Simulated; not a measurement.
Reaction: C2H3Cl (SMILES C=CCl) → C2H3 (SMILES [CH]=C, doublet) + Cl (doublet) (the C-Cl bond breaks)
Each species at its own B3LYP-D3(BJ)/def2-TZVP minimum.

Total energies in hartree. Radicals and triplets start from unrestricted determinants; spin-orbit coupling is neglected. Cores are frozen in correlated methods. No relativity. The UHF reference of C2H3 ([CH]=C, doublet) is spin-contaminated (<S^2> up to 0.19 over the pure value in the sets run).

```tsv
species	HF/cc-pV(T+d)Z	CCSD(T)/cc-pV(T+d)Z	HF/cc-pV(Q+d)Z	CCSD(T)/cc-pV(Q+d)Z	CCSD(T)/cc-pV(D+d)Z	CCSDT(Q)/cc-pV(D+d)Z
1: C2H3Cl (SMILES C=CCl)	-537.00250	-537.57646	-537.01120	-537.62266	-537.42185	-537.42369
2: C2H3 (SMILES [CH]=C, doublet)	-77.41972	-77.75200	-77.42479	-77.77372	-77.67385	-77.67568
3: Cl (doublet)	-459.48556	-459.67356	-459.48916	-459.69449	-459.60403	-459.60445
```

Question: Work out the bond dissociation energy (0 K, harmonic B3LYP-D3(BJ) zero-point energies) in kcal/mol: take Hartree-Fock from cc-pV(Q+d)Z, extrapolate the CCSD(T) correlation energy as X^-3 (X = 3, 4), and add CCSDT(Q) - CCSD(T) in cc-pV(D+d)Z. The further terms named in the bracket sum to -0.00616 hartree. 1 hartree = 627.51 kcal/mol.

Answer: 
Species 1: correlation (64·(-0.61146) - 27·(-0.57396))/37 = -0.63882; step -0.00184; E1 = -537.01120 + (-0.63882) + (-0.00184) = -537.65186
Species 2: correlation (64·(-0.34893) - 27·(-0.33228))/37 = -0.36108; step -0.00183; E2 = -77.42479 + (-0.36108) + (-0.00183) = -77.78770
Species 3: correlation (64·(-0.20533) - 27·(-0.18800))/37 = -0.21798; step -0.00042; E3 = -459.48916 + (-0.21798) + (-0.00042) = -459.70756
-1·E1 +1·E2 +1·E3 -0.00616 = 0.15044 hartree = 94.4 kcal/mol.
